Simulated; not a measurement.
Below is the output of a Python script on the Python package of the program (0.2.0) that makes harmonic frequencies at the relaxed geometry of C3H4OS, SMILES C=CSC=O. Write a script that gives it. Use (for the species named): r2SCAN, def2-SVP basis, multiplicity 1, D4 dispersion.

```console
$ python c3h4os_freq.py
pair        before    after (A)
C0-C1        1.3328   1.3403
C0-H5        1.0851   1.0943
C0-H6        1.0854   1.0946
C1-S2        1.7937   1.7653
C1-H7        1.0853   1.0962
S2-C3        1.7910   1.8048
C3-O4        1.2197   1.1957
C3-H8        1.0845   1.1205
frequencies (1/cm): 125 188 223 394 470 612 713 770 915 924 982 1027 1279 1330 1389 1643 1832 2910 3141 3174 3248
imaginary modes: 0  zero-point energy: 1.6918 eV
H(298 K) - E = 1.8738 eV
S(298 K, 1 bar) = 318.3 J/(mol K) with symmetry number 1
```

One script that gives this output:

`c3h4os_freq.py`
```python
"""Vibrations and zero-point energy of C3H4OS."""

from dataclasses import dataclass
import itertools

import dft
from ase import Atoms
from ase.data import atomic_numbers, covalent_radii
from ase.thermochemistry import IdealGasThermo
import numpy as np
from rdkit import Chem
from rdkit.Chem import AllChem


@dataclass(frozen=True)
class RunConfig:
    basis_set: str = "def2-SVP"
    functional: str = "r2SCAN"
    vdw: str = "d4"


opts = RunConfig()

# a force-field geometry from the SMILES
rd = Chem.AddHs(Chem.MolFromSmiles("C=CSC=O"))
AllChem.EmbedMolecule(rd, randomSeed=261)
AllChem.UFFOptimizeMolecule(rd)
geometry = dft.Crystal.molecule()
for atom, xyz in zip(rd.GetAtoms(), rd.GetConformer().GetPositions()):
    geometry = geometry.atom(atom.GetSymbol(), xyz.round(5).tolist())

calculation = (
    geometry.calculation()
    .basis(gaussian=opts.basis_set)
    .functional(opts.functional, dispersion=opts.vdw)
)
symbols = [site.symbol for site in geometry.cartesian_sites]
start = np.array([site.position_ang for site in geometry.cartesian_sites], dtype=float)
summary = calculation.relax(force_tolerance=0.003).run(threads=1, backend="cpu").report
end = np.array(summary["positions_ang"])

# pairs closer than 1.2 times the sum of covalent radii, before or after
radius = [covalent_radii[atomic_numbers[s]] for s in symbols]
span = lambda where, i, j: np.linalg.norm(where[i] - where[j])
bonded = [(i, j) for i, j in itertools.combinations(range(len(symbols)), 2) if min(span(start, i, j), span(end, i, j)) < 1.2 * (radius[i] + radius[j])]
print("pair        before    after (A)")
for i, j in bonded:
    print(f"{symbols[i]}{i}-{symbols[j]}{j}".ljust(10), f"{span(start, i, j):8.4f} {span(end, i, j):8.4f}")

# same settings at the minimum
minimum = dft.Crystal.molecule()
for symbol, place in zip(symbols, end):
    minimum = minimum.atom(symbol, place.tolist())
vibrating = (
    minimum.calculation()
    .basis(gaussian=opts.basis_set)
    .functional(opts.functional, dispersion=opts.vdw)
    .phonons(temperatures=(100, 500, 100))
)
vib = vibrating.run(threads=1, backend="cpu").report["vibrations"]
sums = vib["harmonic_sums"]
modes = [m["omega_inv_cm"] for m in sums["modes_at_gamma"] if m["rigid_motion"] == "no"]
print("frequencies (1/cm):", " ".join(f"{w:.0f}" for w in modes))
print("imaginary modes:", sum(w < 0 for w in modes), " zero-point energy:", round(sums["zero_point_energy_ev"], 4), "eV")
# rigid rotor and ideal gas, symmetry number taken as one
gas = IdealGasThermo(vib_energies=[w / 8065.544 for w in modes if w > 0], geometry="linear" if len(modes) == 3 * len(symbols) - 5 else "nonlinear",
                     atoms=Atoms(symbols, positions=end), symmetrynumber=1, spin=0.0)
print(f"H(298 K) - E = {gas.get_enthalpy(298.15, verbose=False):.4f} eV")
print(f"S(298 K, 1 bar) = {96485.33 * gas.get_entropy(298.15, 1e5, verbose=False):.1f} J/(mol K) with symmetry number 1")
```

The frequencies are harmonic and unscaled, in a modest basis. The result belongs to the one conformer reached from this start, and soft torsions count as harmonic oscillators. The entropy takes a symmetry number of 1; a symmetric molecule's is lower by R ln(sigma). The whole script took 5.2 min on 1 thread of Intel(R) Xeon(R) Platinum 8259CL CPU @ 2.50GHz (Skylake/Cascade Lake), on a shared host, peak memory 0.33 GiB.
